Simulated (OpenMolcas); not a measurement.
# A workflow on C2H5Si (SMILES C=C[SiH2]), part 3 of 4

OpenMolcas 26.06.

**5. An energy scan at SC-NEVPT2(3,3)/ANO-R1 (sfX2C, RICD fitting, pt2 variant SC-NEVPT2) (run 4)**

Input file step4.input:

```
>>> COPY $CurrDir/step2.RasOrb $Project.RasOrb
>>> ForEach K in (1, 2, 3, 4, 5, 6, 7, 8, 9)
&GATEWAY
Coord = $CurrDir/point$K.xyz
Basis = ANO-R1
Group = NoSym
RICD
&SEWARD
&RASSCF
FileOrb = $Project.RasOrb
Spin = 2
Nactel = 3 0 0
Inactive = 14
Ras2 = 3
OrbListing = Nothing
&CASPT2
SC-NEVPT2
Frozen = 7
>>> EndDo
```

Launch:

```console
$ export MOLCAS_MEM=1860
$ pymolcas step4.input > step4.log
```

What it wrote:

```text
--- Start Module: gateway ---

                                              &GATEWAY

                       available to each process: 1.9 GB of memory, 1 thread

++    Symmetry information:
      ---------------------

                    Character Table for C1

                             E
                    a        1  x, y, xy, Rz, z, xz, Ry, yz, Rx, I
--

++    Basis set information:
      ----------------------

      Basis set label: C.ANO-R...3S2P1D.

      Electronic valence basis set:
      ------------------
      Associated Effective Charge   6.000000 au
      Associated Actual Charge      6.000000 au
      Nuclear Model: Finite nucleus - Gaussian distribution
        Gaussian exponent, Xi/bohr**(-2):  6.80775E+08

      Shell  nPrim  nBasis  Cartesian Spherical Contaminant
         s      12       3        X
         p       7       2        X
         d       3       1                 X

      Basis set label: SI.ANO-R...4S3P1D.

      Electronic valence basis set:
      ------------------
      Associated Effective Charge  14.000000 au
      Associated Actual Charge     14.000000 au
      Nuclear Model: Finite nucleus - Gaussian distribution
        Gaussian exponent, Xi/bohr**(-2):  4.34677E+08

      Shell  nPrim  nBasis  Cartesian Spherical Contaminant
         s      16       4        X
         p      11       3        X
         d       7       1                 X

      Basis set label: H.ANO-R...2S1P.

      Electronic valence basis set:
      ------------------
      Associated Effective Charge   1.000000 au
      Associated Actual Charge      1.000000 au
      Nuclear Model: Finite nucleus - Gaussian distribution
        Gaussian exponent, Xi/bohr**(-2):  2.12482E+09

      Shell  nPrim  nBasis  Cartesian Spherical Contaminant
         s       7       2        X
         p       4       1        X
--

++    Molecular structure info:
      -------------------------

                    ************************************************
                    **** Cartesian Coordinates / bohr, angstrom ****
                    ************************************************

     Center  Label                x              y              z                     x              y              z
        1      C1              -0.650457       1.638874      -1.882082             -0.344207       0.867255      -0.995955
        2      C2              -0.554270       0.540377       0.394093             -0.293307       0.285955       0.208545
        3      SI3              1.796738      -1.845214       1.303051              0.950793      -0.976445       0.689545
[... 4 lines of this table left out ...]
        8      H8               0.801987      -3.749491       3.113031              0.424393      -1.984145       1.647345

                    ***************************************
                    *    InterNuclear Distances / bohr    *
                    ***************************************

               1 C1            2 C2            3 SI3           4 H4            5 H5            6 H6
    1 C1       0.000000
    2 C2       2.529214        0.000000
    3 SI3      5.317209        3.470517        0.000000
    4 H4       2.052729        4.010010        5.669467        0.000000
    5 H5       2.052101        4.013990        7.225555        3.484722        0.000000
    6 H6       3.940248        2.057949        4.789471        5.799933        4.585442        0.000000
    7 H7       5.891089        5.006763        2.530344        5.340543        7.937630        6.785253
    8 H8       7.489675        5.256902        2.809240        8.120054        9.193633        5.756217

               7 H7            8 H8
    7 H7       0.000000
    8 H8       4.435670        0.000000

                    *******************************************
                    *    InterNuclear Distances / angstrom    *
                    *******************************************

               1 C1            2 C2            3 SI3           4 H4            5 H5            6 H6
    1 C1       0.000000
    2 C2       1.338402        0.000000
    3 SI3      2.813746        1.836518        0.000000
    4 H4       1.086257        2.122006        3.000152        0.000000
    5 H5       1.085925        2.124112        3.823599        1.844035        0.000000
    6 H6       2.085089        1.089020        2.534479        3.069192        2.426511        0.000000
    7 H7       3.117430        2.649465        1.339000        2.826093        4.200413        3.590601
    8 H8       3.963365        2.781833        1.486586        4.296948        4.865061        3.046059

               7 H7            8 H8
    7 H7       0.000000
    8 H8       2.347256        0.000000

                    **************************************
                    *    Valence Bond Angles / degree    *
                    **************************************
                          Atom centers                 Phi
                      2 C2       1 C1       4 H4       121.79
                      2 C2       1 C1       5 H5       122.02
                      4 H4       1 C1       5 H5       116.19
                      1 C1       2 C2       6 H6       118.04
                      7 H7       3 SI3      8 H8       112.24

[... 133 lines left out ...]
                                         RASSCF iterations: Energy and convergence statistics
[... 22 lines left out ...]
      conf/sym  111     Coeff  Weight
[... 25 lines left out ...]
      Final state energy(ies):
[... 101 lines left out ...]
      Spin density orbitals for root   1 are written to the SPDORB.1 file
[... 93 lines left out ...]
      Reference energy:        -368.1941371731
[... 16 lines left out ...]
      Total energy:            -368.5302614539
[... 288 lines left out ...]
      Convergence after  9 iterations
[... 17 lines left out ...]
      Natural orbitals and occupation numbers for root  1
[... 23 lines left out ...]
::    RASSCF root number  1 Total energy:   -368.20237108
[... 109 lines left out ...]
 ###    WARNING: User changed nr of frozen orbitals.                         ###
[... 84 lines left out ...]
      Total energy:            -368.5390111921
[... 15 lines left out ...]
      Reference weight:           0.88427
[... 293 lines left out ...]
      Note: transformation to natural orbitals
[... 13 lines left out ...]
      *                                                    Final results                                                     *
[... 20 lines left out ...]
      Von Neumann Entropy (Root   1) =  0.75771
[... 155 lines left out ...]
      Imaginary shift                            0.00
[... 40 lines left out ...]
      Reference weight:           0.88272
[... 27 lines left out ...]
::    SC-NEVPT2 Root  1     Total energy:   -368.53217183
[... 282 lines left out ...]
      printout of CI-coefficients larger than  0.05 for root  1
[... 13 lines left out ...]
++    Final optimization conditions:
[... 46 lines left out ...]
      Dipole Moment (debye):
[... 144 lines left out ...]
 Compute H0 matrices for state    1
[... 29 lines left out ...]
  FINAL SC-NEVPT2 RESULT:
[... 214 lines left out ...]
      Nuclear repulsion energy =   88.72321162
[... 89 lines left out ...]
      energy=    -368.132330
[... 16 lines left out ...]
      RASSCF energy for state  1                   -368.13232994
[... 110 lines left out ...]
      Natural orbitals for root   1 are written to the RASORB.1 file
[... 92 lines left out ...]
  FINAL PC-NEVPT2 RESULT:
[... 15 lines left out ...]
      Reference energy:        -368.1323299388
[... 280 lines left out ...]
                                         RASSCF iterations: Energy and convergence statistics
[... 22 lines left out ...]
      conf/sym  111     Coeff  Weight
[... 25 lines left out ...]
      Final state energy(ies):
[... 101 lines left out ...]
      Spin density orbitals for root   1 are written to the SPDORB.1 file
[... 93 lines left out ...]
      Reference energy:        -368.0871796783
[... 16 lines left out ...]
      Total energy:            -368.4307853745
[... 287 lines left out ...]
      Convergence after 34 iterations
[... 16 lines left out ...]
      Natural orbitals and occupation numbers for root  1
[... 23 lines left out ...]
::    RASSCF root number  1 Total energy:   -368.08109867
[... 110 lines left out ...]
 ###    WARNING: User changed nr of frozen orbitals.                         ###
[... 84 lines left out ...]
      Total energy:            -368.4128654292
[... 15 lines left out ...]
      Reference weight:           0.88017
[... 293 lines left out ...]
      Note: transformation to natural orbitals
[... 12 lines left out ...]
      *                                                    Final results                                                     *
[... 20 lines left out ...]
      Von Neumann Entropy (Root   1) =  0.75660
[... 155 lines left out ...]
      Imaginary shift                            0.00
[... 40 lines left out ...]
      Reference weight:           0.88105
[... 27 lines left out ...]
::    SC-NEVPT2 Root  1     Total energy:   -368.41268768
[... 282 lines left out ...]
      printout of CI-coefficients larger than  0.05 for root  1
[... 12 lines left out ...]
++    Final optimization conditions:
[... 46 lines left out ...]
      Dipole Moment (debye):
[... 8 lines left out ...]
                  YZ=  9.1631E-02              ZZ=  4.1421E+00
--

      Mulliken spin population analysis for root number:  1
      ---------------------------------------------------

++    Molecular charges:
      ------------------

      Mulliken spin population per centre
      ---------------------------

                C1      C2      SI3     H4      H5      H6      H7      H8
      Total    0.0003 -0.0001 -0.0004 -0.0021  0.0001  0.0000  1.0022 -0.0000

      Total electronic spin=    1.000000
--

      LoProp population analysis for root number:  1
      -----------------------------------------------

++    LoProp analysis:
      ----------------

++    Static properties:
      ------------------

      LoProp Charges per center

                   C1       C2       SI3      H4       H5       H6       H7       H8
      Nuclear      6.0000   6.0000  14.0000   1.0000   1.0000   1.0000   1.0000   1.0000
      Electronic  -6.4467  -6.4945 -13.6947  -0.7593  -0.7518  -0.7695  -1.0017  -1.0817

      Total       -0.4467  -0.4945   0.3053   0.2407   0.2482   0.2305  -0.0017  -0.0817
--

      Natural Bond Order analysis for root number:  1

++    Natural Bond Order analysis
      ---------------------------
      Based on LoProp computed density
      -------------------------------------------------------------------------------------
      Atom A       Atom B       Bond Order
        SI3          H8             0.828
      -------------------------------------------------------------------------------------
      NBO located      1.657 electrons involved in    1 bonds.
      NBO located      0.998 non-bonded electrons on atom C1
      NBO located      0.998 non-bonded electrons on atom C2
      NBO located      0.974 non-bonded electrons on atom SI3
      NBO located      0.998 non-bonded electrons on atom SI3
      NBO located      0.999 non-bonded electrons on atom SI3
      NBO located      1.000 non-bonded electrons on atom SI3
      NBO located      1.000 non-bonded electrons on atom SI3
      The remaining    9.191 electrons are to be considered as diffuse
--

--

      Average orbitals are written to the RASORB file
      Natural orbitals for root   1 are written to the RASORB.1 file
      Spin density orbitals for root   1 are written to the SPDORB.1 file

--- Stop Module: rasscf /rc=_RC_ALL_IS_WELL_ ---
--- Module rasscf spent 1 second ---

--- Start Module: caspt2 ---

                                              &CASPT2

                       available to each process: 1.9 GB of memory, 1 thread

 ###############################################################################
 ###    WARNING: User changed nr of frozen orbitals.                         ###
 ###############################################################################

++    Wave function specifications:
      -----------------------------

      Number of closed shell electrons          14
      Number of electrons in active shells       3
      Max number of holes in RAS1 space          0
      Max number of electrons in RAS3 space      0
      Number of inactive orbitals                7
      Number of active orbitals                  3
      Number of secondary orbitals              54
      Spin quantum number                      0.5
      State symmetry                             1
      Number of CSFs                             8
      Number of CASSCF root(s) available         1
      NEVPT2 state passed to geometry opt.       1
      A file JOBMIX will be created
      This is a CASSCF or RASSCF reference function
--

++    Orbital specifications:
      -----------------------

      Symmetry species                           1
                                                 a
      Frozen orbitals                            7
      Inactive orbitals                          7
      Active orbitals                            3
      Secondary orbitals                        54
      Deleted orbitals                           0
      Number of basis functions                 71
--

++    NEVPT2 specifications:
      ----------------------

      Type of calculation                        SS-NEVPT2
      Internal contraction for energies          partially and strongly contracted
                                                 (PC-NEVPT2 and SC-NEVPT2)
      Denominator threshold for SC-NEVPT2        1.00E-09
      Fock operator                              state-specific
      0th-order Hamiltonian                      DYALL
      IPEA shift                                 0.00
      Real shift                                 0.00
      Imaginary shift                            0.00
      The input orbitals will be transformed to quasi-canonical
--

--------------------------------------------------------------------------------
 Estimated memory requirements:
  POLY3 :                   250248
  RHS:                      349544
  SIGMA :                   374740
  PRPCTL:                        0
 Available workspace:    232486968

++ NEVPT2 computation for group   1

********************************************************************************
 Multi-State initialization phase begins for group   1
--------------------------------------------------------------------------------
********************************************************************************
 Compute H0 matrices for state    1
--------------------------------------------------------------------------------
--------------------------------------------------------------------------------
 H0 matrices have been computed.

********************************************************************************
  NEVPT2 EQUATION SOLUTION
--------------------------------------------------------------------------------

  Total nr of NEVPT2 parameters:
   Before reduction:      162690
   After  reduction:      155541

 Variance of |WF0>:       0.9687333824
-----------------------------------------------------------------------------------------------------------------------------

  FINAL PC-NEVPT2 RESULT:

      Reference energy:        -368.0829027722
      E2 (Non-variational):      -0.3297686160
      E2 (Variational):          -0.3297686160
      Total energy:            -368.4126713882
      Residual norm:              0.0000000000
      Reference weight:           0.88121

      Contributions to the PC-NEVPT2 correlation energy
      Active & Virtual Only:         -0.0049012662
      One Inactive Excited:          -0.0910164223
      Two Inactive Excited:          -0.2338509275

  FINAL SC-NEVPT2 RESULT:

      Reference energy:        -368.0829027722
      E2 (Non-variational):      -0.3296702222
      E2 (Variational):          -0.3296702222
      Total energy:            -368.4125729944
      Residual norm:              0.0000000000
      Reference weight:           0.88135

      Contributions to the SC-NEVPT2 correlation energy
      Active & Virtual only:         -0.0049012292
      One Inactive Excited:          -0.0909222015
      Two Inactive Excited:          -0.2338467915

   (Skip denominator check etc. with SC-NEVPT2 wavefunction)

   (Skipping property calculation,
    use PROP keyword to activate)
--

  Total SC-NEVPT2 energies:
::    SC-NEVPT2 Root  1     Total energy:   -368.41257299

  A NEW JOBIPH FILE NAMED 'JOBMIX' IS PREPARED.
********************************************************************************
--- Stop Module: caspt2 /rc=_RC_ALL_IS_WELL_ ---

>>> END FOREACH

.##################.
.# Happy landing! #.
.##################.

    Timing: Wall=28.54 User=25.26 System=3.09
```

Wall time 29 s (1 thread of Intel Xeon 6975P-C (Granite Rapids), shared host); peak memory 0.085 GiB.

The scan, from its lowest point:

```csv
H7–Si3 (Å),energy (kJ/mol)
1.339,22.3
1.487,0.0
1.636,17.3
1.859,76.9
2.157,173.7
2.529,283.4
2.975,330.9
3.570,331.0
4.462,331.3
```

(Continued in part 4 of 4.)
